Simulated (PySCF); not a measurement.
# PH2F (phosphinous fluoride(8ci,9ci)): NEVPT2(14,10)/STO-3G

Aim: the vertical ionisation energy of PH2F (phosphinous fluoride(8ci,9ci)) at NEVPT2(14,10)/STO-3G, from 2 runs. The job is set up through a Python script.

The results are computed with PySCF 2.14.0.

10 further runs of the same task are left out: 1 that didn't finish, 9 set aside as unsound or not needed.

### Step 1. The molecule

PH2F has 4 atoms, charge 0, and is taken as a singlet. As SMILES, `FP`. The shape is that of a GFN2-xTB optimisation.

Bond lengths: F1–P2 1.632 Å, P2–H3 1.406 Å, P2–H4 1.406 Å. Angles: F1–P2–H3 93.5°, F1–P2–H4 93.5°, H3–P2–H4 91.6°.

### Step 2. The energy at NEVPT2(14,10)/STO-3G

run.py reads:

```python
# phosphinous fluoride(8ci,9ci)
import numpy
from pyscf import gto, scf, mp, mcscf, mrpt

system = gto.M(
    atom='''
F      2.193103     1.263943    -0.420766
P     -0.136117    -0.697460    -0.906445
H     -1.991601     1.085194    -0.244833
H     -0.065385    -1.651677     1.572063
''',
    basis='sto-3g',
    verbose=3,
    max_memory=1860,
    unit='bohr',
    charge=0,
)

mf = system.RHF()
mf.conv_tol = 1e-10
mf.kernel()
if not mf.converged:
    mf = mf.newton().run(mf.mo_coeff, mf.mo_occ)

pt = mp.MP2(scf.addons.convert_to_uhf(mf)).run()
noons, natorbs = mcscf.addons.make_natural_orbitals(pt)
print('natural occupations', numpy.round(noons[:40], 4))
cas = mcscf.CASSCF(mf, 10, 14)
cas.fix_spin_(ss=0.0)
cas.natorb = True
cas.kernel(natorbs)
e_pt2 = mrpt.NEVPT(cas).kernel()
etot = cas.e_tot + e_pt2
print(f'total energy: {etot:.8f} hartree')
```

Launch:

```sh
$ OMP_NUM_THREADS=1 python run.py
```

The log of the run:

```text
converged SCF energy = -436.085430750195
E(UMP2) = -436.139301551056  E_corr = -0.0538708008612206
E(SCS-UMP2) = -436.147517937893  E_corr = -0.0620871876987008
natural occupations [2.     2.     2.     1.9999 1.9999 1.9999 1.9994 1.9988 1.9979 1.9953
 1.9887 1.9861 1.9802 0.0233 0.0174 0.013 ]
CASSCF energy = -436.161621755750
CASCI E = -436.161621755750  E(CI) = -49.5790206256392  S^2 = 0.0000000
Sr    (-1)',   E = -0.00000000000000
Si    (+1)',   E = -0.00021267466185
Sijrs (0)  ,   E = 0.00000000000000
Sijr  (+1) ,   E = -0.00000000000000
Srsi  (-1) ,   E = -0.00000000000000
Srs   (-2) ,   E = 0.00000000000000
Sij   (+2) ,   E = -0.00113810772224
Sir   (0)' ,   E = -0.00000000000000
Nevpt2 Energy = -0.001350782384092
total energy: -436.16297254 hartree
```

It took 11 s on 1 thread of Arm Neoverse V2, shared host; peak memory 0.16 GiB.

### Step 3. The doublet cation

mol.xyz reads:

```xyz
4
FH2P
F      1.160540     0.668850    -0.222660
P     -0.072030    -0.369080    -0.479670
H     -1.053910     0.574260    -0.129560
H     -0.034600    -0.874030     0.831900
```

job.py reads:

```python
import numpy
from pyscf import gto, scf, mp, mcscf, mrpt

molecule = gto.Mole()
molecule.atom = 'mol.xyz'
molecule.basis = 'sto-3g'
molecule.spin = 1
molecule.charge = 1
molecule.max_memory = 1860
molecule.verbose = 3
molecule.build()

mf = molecule.ROHF()
mf.conv_tol = 1e-10
mf.kernel()
if not mf.converged:
    mf = mf.newton().run(mf.mo_coeff, mf.mo_occ)

pt = mp.MP2(scf.addons.convert_to_uhf(mf)).run()
noons, natorbs = mcscf.addons.make_natural_orbitals(pt)
print('natural occupations', numpy.round(noons[:40], 4))
cas = mcscf.CASSCF(mf, 10, 13)
cas.fix_spin_(ss=0.75)
cas.natorb = True
cas.kernel(natorbs)
e_pt2 = mrpt.NEVPT(cas).kernel()
e_tot = cas.e_tot + e_pt2
print('E = %.10f Eh' % e_tot)
```

Launch:

```sh
$ OMP_NUM_THREADS=1 python job.py
```

The log of the run:

```text
converged SCF energy = -435.801671469304
E(UMP2) = -435.868909752587  E_corr = -0.0672382832830647
E(SCS-UMP2) = -435.874568958802  E_corr = -0.0728974894981862
natural occupations [2.     2.     2.     1.9999 1.9999 1.9999 1.9991 1.9976 1.993  1.9882
 1.9841 1.9691 1.0105 0.0315 0.0161 0.0111]
CASSCF energy = -435.905186980755
CASCI E = -435.905186980755  E(CI) = -49.2747127769894  S^2 = 0.7500000
Sr    (-1)',   E = -0.00000000000000
Si    (+1)',   E = -0.00030234526954
Sijrs (0)  ,   E = 0.00000000000000
Sijr  (+1) ,   E = -0.00000000000000
Srsi  (-1) ,   E = -0.00000000000000
Srs   (-2) ,   E = 0.00000000000000
Sij   (+2) ,   E = -0.00126574157948
Sir   (0)' ,   E = -0.00000000000000
Nevpt2 Energy = -0.001568086849027
E = -435.9067550676 Eh
```

It took 16 s on 1 thread of Arm Neoverse V2, shared host; peak memory 0.16 GiB.

### Step 4. Outcome

Level: NEVPT2(14,10)/STO-3G.

| quantity | value |
| --- | --- |
| singlet PH2F: total energy | -436.16297 Eh |
| singlet PH2F: dipole moment (Hartree–Fock density) | 1.02 D |
| singlet PH2F: HOMO energy (Hartree–Fock orbitals) | -8.18 eV |
| singlet PH2F: LUMO energy (Hartree–Fock orbitals) | 11.37 eV |
| singlet PH2F: HOMO–LUMO gap (Hartree–Fock orbitals) | 19.55 eV |
| doublet cation: total energy | -435.90676 Eh |
| vertical ionisation energy (to the doublet cation) | 6.972 eV |

**Reading.** The vertical ionisation energy comes to 6.97 eV (161 kcal/mol). In a minimal basis such a difference can be off by several eV, whatever the method. Mulliken charges (singlet PH2F) of the mean-field density run from -0.28 on F1 to +0.53 on P2; they depend strongly on the basis.
